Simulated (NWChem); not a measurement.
**U-wB97/IGLO-II run of CH3O2 (SMILES [O]CO)**

Aim: the vertical ionisation energy of CH3O2 at U-wB97/IGLO-II, from 2 runs. 

The results are computed with NWChem 7.3.0.

### Step 1. The system as given

CH3O2 has 6 atoms, charge 0, and is taken as a doublet. SMILES: `[O]CO`. Geometry: relaxed at GFN2-xTB.

Bond lengths: O1–C2 1.272 Å, C2–O3 1.402 Å, C2–H4 1.135 Å, C2–H5 1.135 Å, O3–H6 0.963 Å. Angles: O1–C2–O3 116.7°, O1–C2–H4 111.1°, O1–C2–H5 111.1°, O3–C2–H4 108.3°, O3–C2–H5 108.3°, C2–O3–H6 111.7°, H4–C2–H5 99.9°.

### Step 2. Energy and forces at U-wB97/IGLO-II

The input, calc.nw:

```
start calc
title "CH3O2"
memory total 2200 mb

geometry noautoz
  O       -0.193990      -1.510370       0.420690
  C        0.064160      -0.349870      -0.032000
  O       -0.574870       0.729090       0.596020
  H       -0.146480      -0.288940      -1.145900
  H        1.181630      -0.149820      -0.032830
  H       -0.330460       1.569910       0.194010
end

basis spherical
  * library iglo-ii
end

dft
  xc wb97
  mult 2
  grid medium
  convergence energy 1e-05
  maxiter 150
  mulliken
  print medium
end

task dft gradient
```

The run is started by

```
$ nwchem calc.nw > calc.out
```

The log of the run:

```text
Northwest Computational Chemistry Package (NWChem) 7.3.0
             --------------------------------------------------------

           Job information
           ---------------

    nwchem branch   = 7.3.0
    use scalapack   = T
    input           = calc.nw
    prefix          = calc.
    data base       = ./calc.db
    status          = startup
    nproc           =        1

           Memory information
           ------------------

    heap     =     72089600 doubles =      550.0 Mbytes
    stack    =     72089597 doubles =      550.0 Mbytes
    global   =    144179200 doubles =     1100.0 Mbytes (distinct from heap & stack)
    total    =    288358397 doubles =     2200.0 Mbytes
    verify   = yes
    hardfail = no

           Directory information
           ---------------------

  0 permanent = .
  0 scratch   = .

[... 130 lines left out ...]
          Convergence on energy requested:  1.00D-05
[... 29 lines left out ...]
          Spatial weights used:  Erf1
[... 4 lines left out ...]
          total energy or number of iterations.
[... 28 lines left out ...]
 2-e energy   =     141.924472
[... 55 lines left out ...]
      One electron energy =     -408.692511875491
[... 2 lines left out ...]
 Nuclear repulsion energy =       75.039389436207
[... 1325 lines left out ...]
          Convergence on energy requested:  1.00D-05
[... 29 lines left out ...]
          Spatial weights used:  Erf1
[... 4 lines left out ...]
          total energy or number of iterations.
[... 32 lines left out ...]
                         DFT ENERGY GRADIENTS

    atom               coordinates                        gradient
                 x          y          z           x          y          z
   1 O      -0.573053  -2.252497  -0.000182    0.018499   0.026121  -0.000015
   2 C       0.743539  -0.241093   0.000407   -0.045076  -0.041315   0.000032
   3 O      -0.583552   2.052994   0.000446    0.014873  -0.003208   0.000004
   4 H       2.123684  -0.219756  -1.641948    0.007033   0.007031  -0.003616
   5 H       2.123015  -0.219525   1.643217    0.007023   0.007067   0.003598
   6 H       0.544906   3.481860  -0.005823   -0.002352   0.004304  -0.000004

                 ----------------------------------------
                 |  Time  |  1-e(secs)   |  2-e(secs)   |
                 ----------------------------------------
                 |  CPU   |       0.00   |       6.57   |
                 ----------------------------------------
                 |  WALL  |       0.00   |       6.57   |
                 ----------------------------------------

 Task  times  cpu:       28.0s     wall:       28.0s
 Total times  cpu:       28.0s     wall:       28.0s
```

Wall time 29 s (1 thread of AMD EPYC 9R45 (Zen 5), shared host); peak memory 0.11 GiB.

### Step 3. The singlet cation

The input, sp.nw:

```
start sp
memory stack 880 mb heap 220 mb global 1100 mb
charge 1

geometry units angstroms noautosym nocenter noautoz
  O    -0.193990   -1.510370    0.420690
  C     0.064160   -0.349870   -0.032000
  O    -0.574870    0.729090    0.596020
  H    -0.146480   -0.288940   -1.145900
  H     1.181630   -0.149820   -0.032830
  H    -0.330460    1.569910    0.194010
end

basis "ao basis" spherical
  * library iglo-ii
end

dft
  xc wb97
  grid medium
  convergence energy 1e-05
  iterations 150
  mulliken
  print medium
end

task dft gradient
```

The run is started by

```
$ nwchem sp.nw > sp.out
```

The log of the run:

```text
Northwest Computational Chemistry Package (NWChem) 7.3.0
             --------------------------------------------------------

           Job information
           ---------------

    nwchem branch   = 7.3.0
    use scalapack   = T
    input           = sp.nw
    prefix          = sp.
    data base       = ./sp.db
    status          = startup
    nproc           =        1

           Memory information
           ------------------

    heap     =     28835836 doubles =      220.0 Mbytes
    stack    =    115343361 doubles =      880.0 Mbytes
    global   =    144179200 doubles =     1100.0 Mbytes (distinct from heap & stack)
    total    =    288358397 doubles =     2200.0 Mbytes
    verify   = yes
    hardfail = no

           Directory information
           ---------------------

  0 permanent = .
  0 scratch   = .

[... 29 lines left out ...]
            Nuclear Dipole moment (a.u.)
[... 95 lines left out ...]
          Convergence on gradient requested:  5.00D-04
[... 31 lines left out ...]
          Convergence aids based upon iterative change in
[... 30 lines left out ...]
 1-e energy   =    -390.497143
[... 43 lines left out ...]
         Total DFT energy =     -189.871644832281
[... 2 lines left out ...]
    Exchange-Corr. energy =      -23.206882238720
[... 662 lines left out ...]
          Convergence on energy requested:  1.00D-05
[... 29 lines left out ...]
          Spatial weights used:  Erf1
[... 4 lines left out ...]
          total energy or number of iterations.
[... 30 lines left out ...]
                         DFT ENERGY GRADIENTS

    atom               coordinates                        gradient
                 x          y          z           x          y          z
   1 O      -0.366588  -2.854185   0.794989   -0.018755  -0.032670   0.026385
   2 C       0.121245  -0.661158  -0.060471    0.061970  -0.010373  -0.072491
   3 O      -1.086347   1.377780   1.126314   -0.020568   0.042273   0.019265
   4 H      -0.276807  -0.546017  -2.165437   -0.009852   0.006612   0.011390
   5 H       2.232957  -0.283119  -0.062040   -0.010346   0.006528   0.011007
   6 H      -0.624479   2.966700   0.366626   -0.002449  -0.012371   0.004444

                 ----------------------------------------
                 |  Time  |  1-e(secs)   |  2-e(secs)   |
                 ----------------------------------------
                 |  CPU   |       0.00   |       6.44   |
                 ----------------------------------------
                 |  WALL  |       0.00   |       6.44   |
                 ----------------------------------------

 Task  times  cpu:       26.4s     wall:       26.4s
 Total times  cpu:       26.5s     wall:       26.5s
```

Run time: 27 s. Hardware: 1 thread of AMD EPYC 9R45 (Zen 5), shared host; peak memory 0.11 GiB.

### Step 4. Outcome

Level: U-wB97/IGLO-II.

```
                                          quantity          value
                       doublet CH3O2: total energy  -190.29152 Eh
                      doublet CH3O2: dipole moment         3.53 D
 doublet CH3O2: HOMO energy (highest over α and β)      -10.73 eV
  doublet CH3O2: LUMO energy (lowest over α and β)       -1.36 eV
                               doublet CH3O2: ⟨S²⟩          0.756
           doublet CH3O2: largest force on an atom     3.144 eV/Å
                      singlet cation: total energy  -189.87164 Eh
                       singlet cation: HOMO energy      -19.69 eV
                       singlet cation: LUMO energy      -11.41 eV
                     singlet cation: HOMO–LUMO gap        8.28 eV
          singlet cation: largest force on an atom     4.933 eV/Å
vertical ionisation energy (to the singlet cation)      11.425 eV
```

Removing an electron at fixed nuclei costs 11.43 eV (1102 kJ/mol). The largest force (doublet CH3O2) is 3.14 eV/Å: the shape isn't a stationary point for this species at this level. −ε(HOMO) before ionisation, 10.73 eV, is 0.69 eV below this ionisation energy. Mulliken charges (singlet cation) run from -0.24 on O3 to +0.34 on H6.
